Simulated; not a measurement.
## Nudged elastic band run: BH$_{3}$N

Input:

```yaml
crystal:
  periodic: [false, false, false]
  atoms:
    - { symbol: B, position_ang: [0.704897, -0.360634, 0.518614] }
    - { symbol: "N", position_ang: [-0.17218, 0.401996, -0.232659] }
    - { symbol: H, position_ang: [0.580254, -1.54703, 0.755125] }
    - { symbol: H, position_ang: [-1.025308, 0.032817, -0.669906] }
    - { symbol: H, position_ang: [-0.037863, 1.399151, -0.412675] }
magnetization:
  spin_polarized: true
  initial_magnetization: 1
basis:
  gaussian: { orbitals: def2-SVP }
hamiltonian:
  xc: pbe
  dispersion: d4
neb:
  order_check: false
  images: 5
  f_tol: 0.05
  max_iterations: 60
  spring: 20.0
  final_atoms:
    - { symbol: B, position_ang: [0.44921161, 0.03744531, 1.50338198] }
    - { symbol: "N", position_ang: [-0.04507441, 0.02411437, -0.10386741] }
    - { symbol: H, position_ang: [0.40516129, -0.84652208, -0.44615118] }
    - { symbol: H, position_ang: [-1.06502122, -0.08252564, -0.28394842] }
    - { symbol: H, position_ang: [0.30552274, 0.79378804, -0.71091597] }
  initial_path:
    images:
      - { positions_ang: [[0.704897, -0.360634, 0.518614], [-0.17218, 0.401996, -0.232659], [0.580254, -1.54703, 0.755125], [-1.025308, 0.032817, -0.669906], [-0.037863, 1.399151, -0.412675]] }
      - { positions_ang: [[0.65771675, -0.31089833, 0.7030111], [-0.1224548, 0.30981935, -0.27077376], [0.51905004, -1.38287195, 0.52673027], [-1.0059526, -0.00417131, -0.55613005], [0.00144061, 1.31442224, -0.44433857]] }
      - { positions_ang: [[0.6105365, -0.26116266, 0.8874082], [-0.0727296, 0.21764269, -0.30888851], [0.45784609, -1.2187139, 0.29833555], [-0.9865972, -0.04115962, -0.4423541], [0.04074422, 1.22969349, -0.47600214]] }
      - { positions_ang: [[0.56335625, -0.21142699, 1.07180531], [-0.0230044, 0.12546604, -0.34700327], [0.39664213, -1.05455585, 0.06994082], [-0.96724181, -0.07814793, -0.32857815], [0.08004782, 1.14496473, -0.50766571]] }
      - { positions_ang: [[0.52530804, -0.12846956, 1.2156642], [-0.03036107, 0.09168215, -0.26595798], [0.39948185, -0.98521126, -0.10208985], [-0.99983494, -0.07960717, -0.31370157], [0.15520613, 1.02790583, -0.57541579]] }
      - { positions_ang: [[0.48725982, -0.04551212, 1.35952309], [-0.03771774, 0.05789826, -0.18491269], [0.40232157, -0.91586667, -0.27412052], [-1.03242808, -0.08106641, -0.298825], [0.23036443, 0.91084693, -0.64316588]] }
      - { positions_ang: [[0.44921161, 0.03744531, 1.50338198], [-0.04507441, 0.02411437, -0.10386741], [0.40516129, -0.84652208, -0.44615118], [-1.06502122, -0.08252564, -0.28394842], [0.30552274, 0.79378804, -0.71091597]] }
```

Launched with:

```bash
$ dft run input.yaml --threads 1 --pin off --max-ram 2048MiB --backend cpu --events-out ev --progress --plain --runs-dir out
```

Output, in part (warnings, iteration lines, the closing report on the highest movable image, with atoms numbered from 0):

```
NEB end point (image 0): max|allowed force component| = 1.071e-2 eV/Å (the criterion of neb.relax_end_points is 1.000e-2)
NEB end point (image 6): max|allowed force component| = 2.315e-3 eV/Å (the criterion of neb.relax_end_points is 1.000e-2)
NEB iter   1: max|band force component| = 4.377e0 eV/Å  barrier→ = 4.3230 eV  barrier← = 0.7533 eV  Δτ_max = 0.1265 Å  (455 SCF iters)
NEB iter   2: max|band force component| = 2.936e0 eV/Å  barrier→ = 4.1056 eV  barrier← = 0.5359 eV  Δτ_max = 0.1875 Å  (172 SCF iters)
NEB iter   3: max|band force component| = 9.403e-1 eV/Å  barrier→ = 3.9082 eV  barrier← = 0.3384 eV  Δτ_max = 0.1068 Å  (167 SCF iters)
NEB iter   4: max|band force component| = 5.751e-1 eV/Å  barrier→ = 3.8175 eV  barrier← = 0.2477 eV  Δτ_max = 0.0432 Å  (164 SCF iters)
NEB iter   5: max|band force component| = 7.579e-1 eV/Å  barrier→ = 3.8093 eV  barrier← = 0.2396 eV  CI = image 5  Δτ_max = 0.1525 Å  (163 SCF iters)
NEB iter   6: max|band force component| = 6.409e-1 eV/Å  barrier→ = 4.0248 eV  barrier← = 0.4551 eV  CI = image 5  Δτ_max = 0.0526 Å  (168 SCF iters)
NEB iter   7: max|band force component| = 4.954e-1 eV/Å  barrier→ = 3.9982 eV  barrier← = 0.4284 eV  CI = image 5  Δτ_max = 0.0386 Å  (164 SCF iters)
NEB iter   8: max|band force component| = 9.488e-2 eV/Å  barrier→ = 4.0041 eV  barrier← = 0.4343 eV  CI = image 5  Δτ_max = 0.0066 Å  (159 SCF iters)
NEB iter   9: max|band force component| = 1.043e-1 eV/Å  barrier→ = 4.0032 eV  barrier← = 0.4334 eV  CI = image 5  Δτ_max = 0.0033 Å  (146 SCF iters)
NEB iter  10: max|band force component| = 7.533e-2 eV/Å  barrier→ = 4.0028 eV  barrier← = 0.4330 eV  CI = image 5  Δτ_max = 0.0066 Å  (128 SCF iters)
NEB iter  11: max|band force component| = 2.020e-2 eV/Å  barrier→ = 4.0025 eV  barrier← = 0.4328 eV  CI = image 5  Δτ_max = 0.0000 Å  (357 SCF iters)
Total energy: -2205.22582844 eV, -81.0405544394 hartree
Atom 0 at     0.519509    -0.167710     1.255606 Å, force    -0.004996    -0.001542    -0.008593 eV/Å
Atom 1 at    -0.055437     0.159870    -0.128406 Å, force     0.009344     0.001981     0.008614 eV/Å
Atom 2 at     0.397473    -0.931385    -0.081535 Å, force    -0.001144     0.003712     0.001125 eV/Å
Atom 3 at    -1.027223    -0.122559    -0.351300 Å, force    -0.004133    -0.004147     0.001505 eV/Å
Atom 4 at     0.215478     0.988083    -0.735867 Å, force     0.000929    -0.000005    -0.002651 eV/Å
Dipole moment:    -0.457423     0.216924    -0.944227 e Å
```

The run converged. Neighbouring images differ by up to 1.4 eV, so the band resolves the path poorly. Another band between the same ends (5 images) ends at a top of the same energy, where a vibrational analysis finds 1 clearly imaginary mode.

Final band (atoms are numbered from 1 in the order of the input):

```tsv
image	path coordinate (Å)	energy (kJ/mol)	B1–H3 (Å)	N2–H3 (Å)
0	0.00	0.0	1.22	2.31
1	0.32	17.0	1.21	2.20
2	0.65	71.7	1.21	2.04
3	0.97	171.9	1.23	1.80
4	1.30	309.5	1.35	1.50
5	1.62	386.2	1.54	1.18
6	2.19	344.4	2.14	1.04
```

Run time: 30 s on 1 thread of Intel(R) Xeon(R) 6975P-C (Granite Rapids), with other jobs on the host, peak memory 0.12 GiB.
